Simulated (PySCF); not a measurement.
**C2H3F2 (SMILES [CH2]C(F)F): levels of theory compared**

We compute a comparison of 3 runs (UB3LYP/def2-SVPD, UM06-L/def2-SVPD, UPBE0/def2-SVPD) of C2H3F2. The job is set up through a Python script.

The results are computed with PySCF 2.14.0.

1 further run of the same task is left out (set aside as unsound or not needed). Runs told in other sessions of the task aren't counted.

## 1. The system as given

The species is C2H3F2 (7 atoms), meant as a doublet with charge 0. SMILES: `[CH2]C(F)F`. The C2–F4 distance was set to 2.042 Å, away from the relaxed value. At this shape a bond of the SMILES string is far longer than usual.

Bond lengths: C1–C2 1.473 Å, C2–F3 1.362 Å, C1–H5 1.081 Å, C1–H6 1.081 Å, C2–H7 1.100 Å. Angles: C1–C2–F3 110.7°, C1–C2–H7 113.7°, F3–C2–H7 106.8°, C2–C1–H5 119.5°, C2–C1–H6 119.4°, H5–C1–H6 120.7°. A long bond or contact: C2–F4 2.042 Å.

## 2. The energy at UB3LYP/def2-SVPD (run 1)

The input, input.py:

```python
from pyscf import gto, dft

mol = gto.M(
    atom='''
C     -0.322554     2.333377     0.641779
C      1.220975     0.016195     0.671259
F      1.506512    -0.855536     3.075558
F     -0.464495    -2.771094    -1.396319
H     -1.436358     2.777274    -1.010975
H     -0.148699     3.672437     2.173402
H      3.131299     0.273576    -0.106174
''',
    max_memory=1860,
    spin=1,
    basis='def2-svpd',
    unit='bohr',
    verbose=4,
)

ks = dft.UKS(mol, xc='b3lyp')
ks.grids.level = 5
ks.conv_tol = 1e-10
ks.kernel()
if not ks.converged:
    ks = ks.newton().run(ks.mo_coeff, ks.mo_occ)

e_tot = ks.e_tot
print('E = %.10f Eh' % e_tot)
```

Launch:

```console
$ OMP_NUM_THREADS=1 python input.py
```

What it wrote:

```text
<dir> SyntaxWarning: invalid escape sequence '\W'
  S = {(paw_set(r)[0], bool(re.search(r"spin_orbit\W+true|paw_fr", str((r.get("files") or {}).get("input") or "")) or re.search("(?i)spin.orbit\W+(value\W+)?(true|yes)|value\W+spin-orbit", json.dumps(r.get("inputs"), default=str)))) for r in records}

PySCF version 2.14.0

[... 56 lines left out ...]
WARN: HOMO -0.226445285363808 >= LUMO -0.226445285363807
[... 66 lines left out ...]
converged SCF energy = -277.359267606623  <S^2> = 0.77258239  2S+1 = 2.0224563
E = -277.3592676066 Eh
```

Run time: 59 s. Hardware: 1 thread of Arm Neoverse V1, shared host; peak memory 0.59 GiB.

## 3. The energy at UM06-L/def2-SVPD (run 2)

The input, geometry.xyz:

```xyz
7

C     -0.170688     1.234770     0.339615
C      0.646112     0.008570     0.355215
F      0.797212    -0.452730     1.627515
F     -0.245800    -1.466400    -0.738900
H     -0.760088     1.469670    -0.534985
H     -0.078688     1.943370     1.150115
H      1.657012     0.144770    -0.056185
```

The input, run.py:

```python
from pyscf import gto, dft

mol = gto.Mole()
mol.atom = 'geometry.xyz'
mol.max_memory = 1860
mol.basis = 'def2-svpd'
mol.verbose = 3
mol.spin = 1
mol.charge = 0
mol.build()

myscf = dft.UKS(mol, xc='m06-l')
myscf.grids.level = 5
myscf.conv_tol = 1e-10
myscf.kernel()
if not myscf.converged:
    myscf = myscf.newton().run(myscf.mo_coeff, myscf.mo_occ)

energy = myscf.e_tot
print(f'total energy: {energy:.8f} hartree')
```

Launch:

```console
$ OMP_NUM_THREADS=1 python run.py
```

What it wrote:

```text
<dir> SyntaxWarning: invalid escape sequence '\W'
  S = {(paw_set(r)[0], bool(re.search(r"spin_orbit\W+true|paw_fr", str((r.get("files") or {}).get("input") or "")) or re.search("(?i)spin.orbit\W+(value\W+)?(true|yes)|value\W+spin-orbit", json.dumps(r.get("inputs"), default=str)))) for r in records}

WARN: HOMO -0.238295192282829 >= LUMO -0.238295192282828

WARN: HOMO -0.0242002540407213 >= LUMO -0.0254830796528007

converged SCF energy = -277.312661246309  <S^2> = 0.77841406  2S+1 = 2.028215
total energy: -277.31266125 hartree
```

Wall time 2.5 min (1 thread of Arm Neoverse V1, shared host); peak memory 0.64 GiB.

## 4. A single-point energy at UPBE0/def2-SVPD (run 3)

The input, run.py:

```python
from pyscf import gto, dft

mol = gto.Mole()
mol.atom = '''
C     -0.170688     1.234770     0.339615
C      0.646112     0.008570     0.355215
F      0.797212    -0.452730     1.627515
F     -0.245800    -1.466400    -0.738900
H     -0.760088     1.469670    -0.534985
H     -0.078688     1.943370     1.150115
H      1.657012     0.144770    -0.056185
'''
mol.max_memory = 1860
mol.verbose = 3
mol.spin = 1
mol.basis = 'def2-svpd'
mol.build()

mf = dft.UKS(mol)
mf.xc = 'pbe0'
mf.grids.level = 5
mf.conv_tol = 1e-10
mf.kernel()
if not mf.converged:
    mf = mf.newton().run(mf.mo_coeff, mf.mo_occ)

etot = mf.e_tot
print('E(%s) = %.9f' % ('PBE0', etot))
```

Launch:

```console
$ OMP_NUM_THREADS=1 python run.py
```

What it wrote:

```text
<dir> SyntaxWarning: invalid escape sequence '\W'
  S = {(paw_set(r)[0], bool(re.search(r"spin_orbit\W+true|paw_fr", str((r.get("files") or {}).get("input") or "")) or re.search("(?i)spin.orbit\W+(value\W+)?(true|yes)|value\W+spin-orbit", json.dumps(r.get("inputs"), default=str)))) for r in records}

WARN: HOMO -0.22429275161135 >= LUMO -0.224292751611352

converged SCF energy = -277.065293365005  <S^2> = 0.78442815  2S+1 = 2.0341368
E(PBE0) = -277.065293365
```

Run time: 60 s. Hardware: 1 thread of Arm Neoverse V1, shared host; peak memory 0.59 GiB.

## 5. Overview of the runs

| run | level | energy (Eh) | dipole moment (D) | HOMO energy (eV) | LUMO energy (eV) | wall time |
| --- | --- | --- | --- | --- | --- | --- |
| 1 | UB3LYP/def2-SVPD | -277.359268 | 4.99 | -8.07 | -4.47 | 59 s |
| 2 | UM06-L/def2-SVPD | -277.312661 | 4.75 | -7.19 | -4.74 | 2.5 min |
| 3 | UPBE0/def2-SVPD | -277.065293 | 4.93 | -8.39 | -4.05 | 60 s |

## 6. What came out

```
                                 quantity          value
                      run 3: total energy  -277.06529 Eh
                     run 3: dipole moment         4.93 D
run 3: HOMO energy (highest over α and β)       -8.39 eV
 run 3: LUMO energy (lowest over α and β)       -4.05 eV
                              run 3: ⟨S²⟩          0.784
```

**Reading.** The dipole moment (its size) runs from 4.75 D (UM06-L/def2-SVPD) to 4.99 D (UB3LYP/def2-SVPD). Totals of different functionals can't be ranked against each other. All runs together took 4.5 min, the longest 2.5 min.
